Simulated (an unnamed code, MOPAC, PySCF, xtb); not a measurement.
Complex: HF (SMILES F) (first 2 atoms) with CH4 (SMILES C); geometry from B3LYP-D3(BJ)/def2-TZVP.
(charge 0, multiplicity 1):
```xyz
7

F     -0.3093    -0.0240    -0.3173
H     -0.2490    -0.0113     0.6076
C     -0.0413    -0.0322     2.8911
H     -0.2445     0.9842     2.5513
H      0.0362    -0.0256     3.9767
H     -0.8561    -0.6979     2.6042
H      0.9016    -0.3884     2.4751
```

Monomers are frozen at their geometry in the pair; levels with a basis set take the counterpoise correction.

Cores are frozen in the correlated methods. CBS: X⁻³ extrapolation of the correlation energy, Hartree–Fock from the larger set. The state that AM1 reach isn't checked.

Run with the unnamed code (Gaussian orbitals); MOPAC for AM1 (differences of heats of formation); PySCF for the dispersion terms; xtb for the GFN methods. Values without a source in brackets are computed.

Question: One of these levels gives -21.9 meV for the interaction energy. Which?
A) BLYP-D4/def2-TZVPPD
B) MP2/CBS(aug-cc-pVTZ, aug-cc-pVQZ) + ΔCCSD(T)/aug-cc-pVTZ
C) GFN2-xTB
D) AM1

Answer: D, AM1. The others give -104.8 (GFN2-xTB), -58.8 (BLYP-D4/def2-TZVPPD), -74.2 (MP2/CBS(aug-cc-pVTZ, aug-cc-pVQZ) + ΔCCSD(T)/aug-cc-pVTZ)

The unnamed code is a program for electronic structure.
